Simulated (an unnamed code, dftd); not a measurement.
Reaction: CH2Cl2 (dichloromethane, SMILES ClCCl) → CHCl2 (SMILES Cl[CH]Cl, doublet) + H (doublet) (the C-H bond breaks)
Each species at its own B3LYP-D3(BJ)/def2-TZVP minimum (unnamed code).

Property: bond dissociation energy (0 K, harmonic B3LYP-D3(BJ) zero-point energies), in kJ/mol. Radicals and triplets start from unrestricted determinants; spin-orbit coupling is neglected. Cores are frozen in correlated methods. Rows without X2C or -DK are non-relativistic. CBS(X,Y): correlation extrapolated as X^-3, Hartree-Fock from the larger set (Q,5: extrapolated as (X+1)exp(-9√X)). A bracket is a step between two methods taken in the basis named. The functionals are non-relativistic, so their misses hold any scalar relativity. 'core' is core correlation in cc-pwCVTZ (1s frozen past Ne), 'X2C' scalar relativity in cc-pVTZ-DK, both at CCSD(T). For partners of very few electrons the exact lower level stands in for a higher one.

```
level                                                                                        program  bond dissociation energy (kJ/mol)  difference against the last row
------------------------------------------------------------------------------------  --------------  ---------------------------------  -------------------------------
HF/cc-pV(D+d)Z                                                                               unnamed                              296.6                            -98.2
HF/cc-pV(T+d)Z                                                                               unnamed                              298.8                            -96.0
HF/cc-pV(5+d)Z                                                                               unnamed                              298.2                            -96.6
PBE/def2-TZVPD                                                                               unnamed                              368.9                            -25.9
B3LYP-D4/def2-TZVPD                                                                  unnamed + dftd4                              382.7                            -12.1
PBE0/def2-TZVPD                                                                              unnamed                              372.7                            -22.1
r2SCANh-D4/def2-TZVPD                                                                unnamed + dftd4                              368.6                            -26.2
CAM-B3LYP-D4/def2-TZVPD                                                              unnamed + dftd4                              384.3                            -10.5
MP2/CBS(cc-pV(T+d)Z,cc-pV(Q+d)Z)                                                             unnamed                              399.1                              4.3
CCSD/cc-pV(D+d)Z                                                                             unnamed                              373.0                            -21.8
CCSD/cc-pV(T+d)Z                                                                             unnamed                              388.9                             -5.9
CCSDT(Q)/cc-pV(D+d)Z                                                                         unnamed                              373.2                            -21.6
CCSD(T)/CBS(cc-pV(Q+d)Z,cc-pV(5+d)Z) + [CCSDT(Q) - CCSD(T)]/cc-pV(D+d)Z + core + X2C         unnamed                              394.8                              0.0
```
